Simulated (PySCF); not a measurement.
Species: C3H2ClF.
Numbering: `[F:1][C:2]1([Cl:3])[CH:4]=[CH:5]1` (hydrogens: H6 on C4; H7 on C5)

The same species was optimised twice, with GFN2-xTB and with PBE0-D3(BJ)/def2-SVP (PySCF), and the same property calculations (PySCF, gas phase) were run on both structures.

```
   coordinate  GFN2-xTB  PBE0-D3(BJ)/def2-SVP  change
    C5–H7 (Å)     1.062                 1.088  +0.026
    C4–H6 (Å)     1.062                 1.088  +0.026
    C2–C4 (Å)     1.471                 1.451  -0.020
    C2–C5 (Å)     1.471                 1.451  -0.020
    F1–C2 (Å)     1.367                 1.355  -0.012
   C2–Cl3 (Å)     1.768                 1.778  +0.010
    C4=C5 (Å)     1.314                 1.315  +0.001
 C2–C5–H7 (°)     146.1                 147.4    +1.3
 C2–C4–H6 (°)     146.1                 147.4    +1.3
F1–C2–Cl3 (°)     108.9                 107.8    -1.1
 F1–C2–C4 (°)     120.1                 121.2    +1.1
 F1–C2–C5 (°)     120.2                 121.2    +1.0
 C4–C5–H7 (°)     150.4                 149.5    -0.9
 C5–C4–H6 (°)     150.4                 149.6    -0.8
 C4–C2–C5 (°)      53.1                  53.9    +0.8
```

Rotational constants: A = 6754, B = 3669, C = 2780 MHz (GFN2-xTB) against A = 6812, B = 3691, C = 2806 MHz (PBE0-D3(BJ)/def2-SVP). Point groups within 0.08 Å: Cs and Cs.

On the GFN2-xTB structure: HOMO (eV) -8.17 [PBE0/pcSseg-1]; LUMO (eV) -0.85 [PBE0/pcSseg-1]; dipole (D) 2.95 [PBE0/pcSseg-1]; GIAO shielding of F1 (ppm) 269.7 [PBE0/pcSseg-1]; GIAO shielding of C2 (ppm) 96.2 [PBE0/pcSseg-1]; GIAO shielding of Cl3 (ppm) 666.0 [PBE0/pcSseg-1]; GIAO shielding of C4/C5 (mean) (ppm) 46.4 [PBE0/pcSseg-1].

Task: What do these properties become on the PBE0-D3(BJ)/def2-SVP structure?

Result: 
| property | level | on GFN2-xTB | on PBE0-D3(BJ)/def2-SVP | change |
| --- | --- | --- | --- | --- |
| HOMO (eV) | PBE0/pcSseg-1 | -8.17 | -8.24 | -0.07 |
| LUMO (eV) | PBE0/pcSseg-1 | -0.85 | -0.87 | -0.02 |
| dipole (D) | PBE0/pcSseg-1 | 2.95 | 3.05 | +0.10 |
| energy, GFN2-xTB geometry as zero (kcal/mol) | PBE0/pcSseg-1 | 0.0 | -0.8 | -0.8 |
| GIAO shielding of F1 (ppm) | PBE0/pcSseg-1 | 269.7 | 270.6 | +0.9 |
| GIAO shielding of C2 (ppm) | PBE0/pcSseg-1 | 96.2 | 95.9 | -0.3 |
| GIAO shielding of Cl3 (ppm) | PBE0/pcSseg-1 | 666.0 | 652.6 | -13.4 |
| GIAO shielding of C4/C5 (mean) (ppm) | PBE0/pcSseg-1 | 46.4 | 46.1 | -0.3 |

The heavy atoms differ by 0.011 Å rms after alignment. Among all bonds C4–H6 and C5–H7 change most and about equally (+0.026 Å). Changes are differences of the printed values. Neither structure is proved a minimum here.

Wall times with 7 atoms in the input: PBE0/pcSseg-1 NMR shielding (2 runs), 5.1 to 5.6 s each; PBE0-D3(BJ)/def2-SVP geometry optimisation, 17 s. They ran on one thread (processor not recorded). The times give a sense of scale, and aren't a controlled comparison.
